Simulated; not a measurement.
# doublet SiO+: levels of theory compared

Wanted: a comparison of 6 runs (U-r2SCAN0/STO-3G, UBHLYP/STO-3G, UCAM-B3LYP/STO-3G, UCCSDT/STO-3G, UCCSDTQ/STO-3G, UCCSD/STO-3G) of doublet SiO+. 

Program for the calculation: unnamed code.

55 further runs of the same task are left out: 15 that didn't finish, 40 set aside as unsound or not needed.

### 1 Starting point

SiO+ has 2 atoms, charge +1, and is taken as a doublet. As SMILES of the parent species, `O=[Si]`. Geometry: relaxed at PBE0-D4/def2-TZVP. That shape belongs to the parent species and isn't relaxed for this state.

Bond lengths: O1–Si2 1.509 Å.

### 2 The energy at U-r2SCAN0/STO-3G (run 1)

The input, job.yaml:

```yaml
crystal:
  periodic: [false, false, false]
  atoms:
    - {symbol: O, position_ang: [-0.640700, 0.231500, -0.324000]}
    - {symbol: Si, position_ang: [0.640700, -0.231500, 0.324000]}
basis:
  gaussian:
    orbitals: STO-3G
total_charge: 1
magnetization:
  spin_polarized: true
  initial_magnetization: 1
hamiltonian:
  xc: {name: r2SCAN0}
accuracy: high
```

The run is started by

```
$ dft run job.yaml --threads 1 --pin off --max-ram 2610MiB --events-out events.jsonl --progress --plain --runs-dir runs
```

The log of the run:

```text
Warning: RAYON_NUM_THREADS=1 ignored (pool sized by the plan → 1); use --threads N
Functional definition: r2SCAN0
  name "r2SCAN0"
  parameter a = 0.25
  parameter k0 = 0.174
  parameter k1 = 0.065
  parameter a1 = 4.9479
  exchange = (1 - a)*r2scan_x(k0 = k0, k1 = k1, a1 = a1) + a*exact_x
  correlation = r2scan_c
224 factors; integrals over basis functions are off by at most 2.4e-8 eV
mean field evaluation 1: about -9775.6839 eV, gradient 4.0e1 eV
mean field evaluation 2: about -9648.4720 eV, gradient 1.1e2 eV
mean field evaluation 4: about -9793.3397 eV, gradient 1.2e1 eV
mean field evaluation 8: about -9794.0781 eV, gradient 1.1e0 eV
mean field evaluation 16: about -9794.1258 eV, gradient 2.2e-4 eV
mean field evaluation 32: about -9794.1258 eV, gradient 1.2e-8 eV
mean field -9794.12576124 eV, -359.9274830286 hartree, gradient 1.2e-8 eV, S^2 0.762783; 1 other end points of the search recorded, 0 dependent functions left out
reference -9794.12576161 eV, -359.9274830422 hartree; 11, 10 occupied and 3, 4 virtual orbitals, 224 factors
Total energy: -9794.12576161 eV, -359.9274830422 hartree
```

Wall time 3.3 s (1 thread of Arm Neoverse V1, shared host); peak memory 0.16 GiB.

### 3 The energy at UBHLYP/STO-3G (run 2)

The input, input.yaml:

```yaml
crystal:
  periodic: [false, false, false]
  atoms:
    - {symbol: O, position_ang: [-0.640700, 0.231500, -0.324000]}
    - {symbol: Si, position_ang: [0.640700, -0.231500, 0.324000]}
basis:
  gaussian: {orbitals: STO-3G}
total_charge: 1
magnetization: {spin_polarized: true, initial_magnetization: 1}
hamiltonian: {xc: {name: BHLYP}}
accuracy: high
```

The run is started by

```
$ dft run input.yaml --threads 1 --pin off --max-ram 2610MiB --events-out events.jsonl --progress --plain --runs-dir runs
```

The log of the run:

```text
Warning: RAYON_NUM_THREADS=1 ignored (pool sized by the plan → 1); use --threads N
Functional definition: BHLYP
  name "BHLYP"
  parameter a = 0.5
  exchange = (1 - a)*b88_x + a*exact_x
  correlation = lyp_c
224 factors; integrals over basis functions are off by at most 2.4e-8 eV
mean field evaluation 1: about -9777.2637 eV, gradient 3.9e1 eV
mean field evaluation 2: about -9667.8964 eV, gradient 1.2e2 eV
mean field evaluation 4: about -9793.9509 eV, gradient 1.2e1 eV
mean field evaluation 8: about -9794.8224 eV, gradient 1.4e-1 eV
mean field evaluation 16: about -9794.8252 eV, gradient 6.5e-5 eV
mean field -9794.82517264 eV, -359.9531859234 hartree, gradient 9.8e-8 eV, S^2 0.767857; 1 other end points of the search recorded, 0 dependent functions left out
reference -9794.82518585 eV, -359.9531864091 hartree; 11, 10 occupied and 3, 4 virtual orbitals, 224 factors
Total energy: -9794.82518585 eV, -359.9531864091 hartree
```

It took 1.4 s on 1 thread of Arm Neoverse V1, shared host; peak memory 0.099 GiB.

Runs 3 to 5 aren't shown in full; the table further down has their settings and results.

### 4 A single-point energy at UCCSD/STO-3G (run 6)

The input, molecule.yaml:

```yaml
crystal:
  periodic: [false, false, false]
  atoms:
    - {symbol: O, position_ang: [-0.640700, 0.231500, -0.324000]}
    - {symbol: Si, position_ang: [0.640700, -0.231500, 0.324000]}
basis:
  gaussian: {orbitals: STO-3G}
total_charge: 1
magnetization: {spin_polarized: true, initial_magnetization: 1}
correlation: {method: ccsd, frozen_orbitals: {O: 1, Si: 5}}
accuracy: high
scf: {omitted_lower_state_checks: [cluster_reference, increment]}
```

The run is started by

```
$ dft run molecule.yaml --threads 1 --pin off --max-ram 2610MiB --events-out events.jsonl --progress --plain --runs-dir runs
```

The log of the run:

```text
Warning: RAYON_NUM_THREADS=1 ignored (pool sized by the plan → 1); use --threads N
[... 18 lines left out ...]
6 core orbitals not correlated: weight in the atoms' cores, before any rotation towards them, 1.000 or more for the frozen orbitals, at most 0.000 for the correlated occupied ones
[... 42 lines left out ...]
Total energy: -9775.68149880 eV, -359.2496688860 hartree
Checks for a lower state left out: cluster_reference, increment
```

Wall time 0.5 s (1 thread of Arm Neoverse V1, shared host).

### 5 The series

```
run              level  frozen core orbitals  energy (Eh)   ⟨S²⟩  wall time
  1   U-r2SCAN0/STO-3G                     –  -359.927483  0.763      3.3 s
  2      UBHLYP/STO-3G                     –  -359.953186  0.768      1.4 s
  3  UCAM-B3LYP/STO-3G                     –  -359.925009  0.760      1.1 s
  4      UCCSDT/STO-3G                     6  -359.256129  0.804        1 s
  5     UCCSDTQ/STO-3G                     6  -359.256290  0.804       21 s
  6       UCCSD/STO-3G                     6  -359.249669  0.804      0.5 s
```

### 6 What came out

| quantity | value |
| --- | --- |
| run 6: total energy | -359.24967 Eh |
| run 6: correlation energy (6 core orbitals frozen) | -69.9 mEh |
| run 6: ⟨S²⟩ of the reference determinant | 0.804 |
| run 6: T1 diagnostic | 0.075 |

Totals of different functionals can't be ranked against each other. In runs 1, 2, 3, 4, 5, 6 the basis is minimal, so the values are rough. All runs together took 28 s, the longest 21 s.
